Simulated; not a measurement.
Job for the program: R-B97M-V/def2-TZVPPD on Si2H6 (SMILES [SiH3][SiH3]). Files ending in .json are basis or fitting sets from the Basis Set Exchange.

Input:
```yaml
crystal:
  periodic: [false, false, false]
  atoms:
    - {symbol: Si, position_ang: [0.21859989, -1.18909418, 3.71627744]}
    - {symbol: Si, position_ang: [0.33563435, 1.14520837, 3.87238167]}
    - {symbol: H, position_ang: [0.50689955, -1.81931377, 5.03367030]}
    - {symbol: H, position_ang: [1.21402004, -1.71628638, 2.75256694]}
    - {symbol: H, position_ang: [-1.13482755, -1.63374841, 3.30573274]}
    - {symbol: H, position_ang: [0.66950633, 1.56923855, 5.25950352]}
    - {symbol: H, position_ang: [-0.96166930, 1.77323194, 3.52394506]}
    - {symbol: H, position_ang: [1.38836196, 1.69215493, 2.98283101]}
basis:
  gaussian:
    orbitals: def2-TZVPPD.json
hamiltonian:
  xc: {name: B97M-V}
scf: {lower_state_search: off}
```

Program output:

```
WARN dft: RAYON_NUM_THREADS=1 ignored (pool sized by the plan → 1); use --threads N
Functional definition: B97M-V
these checks for a lower state are left out or cut short: stability, starts, cluster_reference, orbital_swaps, neighbouring_geometries, increment
integrals: 0.12 GiB planned
964 factors; their error is unknown
mean field: 0.85 GiB planned
mean field evaluation 1: about -15848.1686 eV, gradient 1.4e1 eV
mean field evaluation 2: about -15848.8918 eV, gradient 7.4e0 eV
mean field evaluation 4: about -15849.0704 eV, gradient 5.7e-1 eV
mean field evaluation 8: about -15849.0486 eV, gradient 3.7e-1 eV
mean field evaluation 16: about -15849.0488 eV, gradient 8.9e-6 eV
mean field -15849.04878656 eV, -582.4418000351 hartree, gradient 4.7e-6 eV, S^2 0.000000; 0 other end points of the search recorded, 0 dependent functions left out
reference -15849.04885481 eV, -582.4418025432 hartree; 17, 17 occupied and 181, 181 virtual orbitals, 964 factors
Total energy: -15849.04885481 eV, -582.4418025432 hartree
Checks for a lower state left out: stability, starts, cluster_reference, orbital_swaps, neighbouring_geometries, increment
```

The calculation finished and met its thresholds.

Cost: around 9 core-seconds (rough).
